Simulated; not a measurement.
# MgHCl (SMILES [MgH][Cl]): levels of theory compared

Aim: a comparison of 6 runs (UHF/STO-3G, SVWN5/STO-3G, UB3LYP/STO-3G, wB97M-V/STO-3G, wB97X/STO-3G, CCSD(T)/STO-3G) of MgHCl. 

The calculation is run with an electronic-structure code.

51 further runs of the same task are left out: 6 that didn't finish, 45 set aside as unsound or not needed.

## 1. The molecule

The species is MgHCl (3 atoms), meant as a singlet with charge 0. As SMILES, `[MgH][Cl]`. The Cl2–Mg1 distance was set to 3.280 Å, away from the relaxed value.

Bond lengths: Mg1–H3 1.686 Å.

## 2. The energy at UHF/STO-3G (run 1)

Input file in.yaml:

```yaml
crystal:
  periodic: [false, false, false]
  atoms:
    - symbol: Mg
      position_ang: [-1.108238, 0.129748, -0.592644]
    - symbol: Cl
      position_ang: [1.766500, -0.265500, 0.937500]
    - symbol: H
      position_ang: [-2.585738, 0.334448, -1.378244]
basis:
  gaussian: {orbitals: STO-3G}
magnetization: {spin_polarized: true}
hamiltonian: {xc: hf}
accuracy: high
```

Launch:

```console
$ dft run in.yaml --threads 1 --pin off --max-ram 2610MiB --events-out events.jsonl --progress --plain --runs-dir runs
```

The log of the run:

```text
Warning: RAYON_NUM_THREADS=1 ignored (pool sized by the plan → 1); use --threads N
Functional definition: HF
  name "HF"
  exchange = exact_x
  correlation = 0
294 factors; integrals over basis functions are off by at most 5.9e-9 eV
mean field evaluation 1: about -17746.1509 eV, gradient 9.0e0 eV
mean field evaluation 2: about -17746.1545 eV, gradient 9.0e0 eV
mean field evaluation 4: about -17747.3436 eV, gradient 5.7e-1 eV
mean field evaluation 8: about -17747.3510 eV, gradient 1.0e-4 eV
mean field evaluation 16: about -17747.1463 eV, gradient 1.4e0 eV
mean field -17747.35096832 eV, -652.2031184994 hartree, gradient 2.7e-8 eV, S^2 0.000000; 0 other end points of the search recorded, 0 dependent functions left out
reference -17747.35096832 eV, -652.2031184994 hartree; 15, 15 occupied and 4, 4 virtual orbitals, 294 factors
Total energy: -17747.35096832 eV, -652.2031184994 hartree
```

It took 0.12 s on 1 thread of Arm Neoverse V1, shared host.

## 3. A single-point energy at SVWN5/STO-3G (run 2)

Input file run.yaml:

```yaml
crystal:
  periodic: [false, false, false]
  atoms:
    - symbol: Mg
      position_ang: [-1.108238, 0.129748, -0.592644]
    - symbol: Cl
      position_ang: [1.766500, -0.265500, 0.937500]
    - symbol: H
      position_ang: [-2.585738, 0.334448, -1.378244]
basis:
  gaussian:
    orbitals: STO-3G
hamiltonian:
  xc: {name: SVWN5}
accuracy: high
```

Launch:

```console
$ dft run run.yaml --threads 1 --pin off --max-ram 2610MiB --events-out events.jsonl --progress --plain --runs-dir runs
```

The log of the run:

```text
Warning: RAYON_NUM_THREADS=1 ignored (pool sized by the plan → 1); use --threads N
Functional definition: SVWN5
  name "SVWN5"
  exchange = slater_x
  correlation = vwn5_c
294 factors; integrals over basis functions are off by at most 5.9e-9 eV
mean field evaluation 1: about -17704.3631 eV, gradient 2.7e1 eV
mean field evaluation 2: about -17504.0214 eV, gradient 2.0e2 eV
mean field evaluation 4: about -17708.3219 eV, gradient 1.6e0 eV
mean field evaluation 8: about -17708.3318 eV, gradient 2.0e-2 eV
mean field evaluation 16: about -17708.3127 eV, gradient 7.6e-7 eV
mean field -17708.31269437 eV, -650.7684883927 hartree, gradient 1.1e-9 eV, S^2 0.000000; 0 other end points of the search recorded, 0 dependent functions left out
reference -17708.31269610 eV, -650.7684884562 hartree; 15, 15 occupied and 4, 4 virtual orbitals, 294 factors
Total energy: -17708.31269610 eV, -650.7684884562 hartree
```

Run time: 0.62 s. Hardware: 1 thread of Arm Neoverse V1, shared host.

Runs 3 to 5 aren't shown in full; the table further down has their settings and results.

## 4. The energy at CCSD(T)/STO-3G (run 6)

Input file job.yaml:

```yaml
crystal:
  periodic: [false, false, false]
  atoms:
    - {symbol: Mg, position_ang: [-1.108238, 0.129748, -0.592644]}
    - {symbol: Cl, position_ang: [1.766500, -0.265500, 0.937500]}
    - {symbol: H, position_ang: [-2.585738, 0.334448, -1.378244]}
basis:
  gaussian:
    orbitals: STO-3G
scf:
  omitted_lower_state_checks: [cluster_reference, increment]
correlation:
  method: ccsd_t
  frozen_orbitals: {Cl: 5, H: 0, Mg: 1}
accuracy: high
```

Launch:

```console
$ dft run job.yaml --threads 1 --pin off --max-ram 2610MiB --events-out events.jsonl --progress --plain --runs-dir runs
```

The log of the run, cut to the lines that bear on the results:

```text
Warning: RAYON_NUM_THREADS=1 ignored (pool sized by the plan → 1); use --threads N
[... 2 set-up lines as earlier in the session ...]
[...]
294 factors; integrals over basis functions are off by at most 5.9e-9 eV
[...]
mean field -17747.35096832 eV, -652.2031184994 hartree, gradient 1.4e-8 eV, S^2 0.000000; 0 other end points of the search recorded, 0 dependent functions left out
6 core orbitals not correlated: weight in the atoms' cores, before any rotation towards them, 1.000 or more for the frozen orbitals, at most 0.000 for the correlated occupied ones
reference -17747.35096832 eV, -652.2031184994 hartree; 9, 9 occupied and 4, 4 virtual orbitals, 294 factors
second order -1.01703731 eV of doubles, -0.00000000 eV of singles
cycle   1  -1.12007106 eV  change   -1.0e-1 eV  update   6.6e-2
[...]
cycle  20  -1.27329273 eV  change  -6.9e-10 eV  update  5.4e-10
perturbative correction -0.03246877 eV, -0.0011932055 hartree
Total energy: -17748.65672983 eV, -652.2511043496 hartree
Checks for a lower state left out: cluster_reference, increment
```

Wall time 0.2 s (1 thread of Arm Neoverse V1, shared host).

## 5. The series

```
run           level  frozen core orbitals  energy (Eh)  wall time
  1      UHF/STO-3G                     –  -652.203118     0.12 s
  2    SVWN5/STO-3G                     –  -650.768488     0.62 s
  3   UB3LYP/STO-3G                     –  -653.291219      1.8 s
  4  wB97M-V/STO-3G                     –  -653.342485       15 s
  5    wB97X/STO-3G                     –  -653.274536      4.5 s
  6  CCSD(T)/STO-3G                     6  -652.251104      0.2 s
```

## 6. Summary of results

| quantity | value |
| --- | --- |
| run 6: total energy | -652.25110 Eh |
| run 6: correlation energy (6 core orbitals frozen) | -48.0 mEh |
| run 6: (T) correction | -1.19 mEh |
| run 6: T1 diagnostic | 0.016 |

**Reading.** Totals of different functionals can't be ranked against each other. In runs 1, 2, 3, 4, 5, 6 the basis is minimal, so the values are rough. All runs together took 23 s, the longest 15 s.
